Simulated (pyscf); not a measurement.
# Concerted two-bond exchange: `[SiH2]=[S]` + `[SH2]` → `[SiH][SH]` [singlet] + `[SH2]`

Gas phase, singlet surface, charge 0. Bonds broken: Si2–H3, S5–H6. Bonds formed: S1–H6, H3–S5. PySCF, gas phase, ωB97X-D3(BJ)/def2-SVP geometries. Correlated levels are frozen-core, on RHF or UHF. ΔMP2 is the change of the MP2 total energy from the triple- to the quadruple-zeta basis.

Transition state (Å):

```xyz
7

S      1.2884    -0.8422    -0.0834
Si    -0.1627     0.1627    -1.0577
H     -0.8176     0.9300     0.3759
H     -0.1254    -0.1116    -2.5356
S     -0.4404     0.9139     2.0361
H      0.6024    -0.0758     1.2170
H      0.3682     1.9872     1.9327
```

One imaginary mode, 1578i cm⁻¹; descent along it reached the two sides named.

```csv
bond,change,reactant side (Å),saddle,product side
Si2–H3,breaks,1.484,1.753,3.0
S5–H6,breaks,1.350,1.655,2.7
S1–H6,forms,2.7,1.658,1.354
H3–S5,forms,3.2,1.703,1.348
```

Electronic energies relative to the separated reactants (kJ/mol):

| level | barrier | reaction energy | reverse barrier |
|---|---|---|---|
| ωB97X-D3(BJ)/def2-TZVP | 152.5 | +48.1 | 104.4 |
| PBE/def2-TZVP | 92.0 | +41.2 | 50.8 |
| r²SCAN/def2-TZVP | 112.5 | +54.7 | 57.7 |
| B3LYP-D3(BJ)/def2-TZVP | 128.1 | +44.3 | 83.8 |
| PBE0-D3(BJ)/def2-TZVP | 112.9 | +44.3 | 68.6 |
| M06-2X/def2-TZVP | 149.5 | +40.4 | 109.0 |
| ωB97M-D3(BJ)/def2-TZVP | 155.6 | +38.7 | 116.9 |
| HF/def2-TZVP | 265.8 | +50.5 | 215.3 |
| MP2/def2-QZVPP | 146.8 | +61.0 | 85.8 |
| CCSD/def2-TZVPP | 183.2 | +43.0 | 140.2 |
| CCSD(T)/def2-TZVPP | 161.7 | +45.4 | 116.4 |
| CCSD(T)/def2-TZVPP + ΔMP2(QZVPP) | 158.0 | +47.2 | 110.8 |

With CCSD(T)/def2-TZVPP + ΔMP2(QZVPP) energies and thermal terms (ideal gas, 1 atm, RRHO with modes under 100 cm⁻¹ raised to 100, one conformer, R ln 2 for chiral ones without a mode under 150 cm⁻¹), in kJ/mol:

```csv
T (K),ΔH‡,ΔG‡,ΔH,ΔG
298,147.9,190.0,+47.4,+44.6
600,150.1,232.1,+47.9,+41.5
900,154.3,272.3,+48.1,+38.2
1200,158.5,310.9,+48.1,+34.9
```

The reactants may also form a dative adduct at H₂Si=S; it and routes through it were not searched. This saddle turned up in a search for another step; its sides and bond changes are read from the two ends of the descent. The same reactants have a lower exit, to HS–SiH₂–SH (barrier -14.4 kJ/mol at ωB97M-D3(BJ)/def2-TZVP, against +155.6 kJ/mol here). This is the saddle that the search found; another between the same sides may lie lower. The CCSD(T) − MP2 part came from the unnamed code, without density fitting, on the same reference.
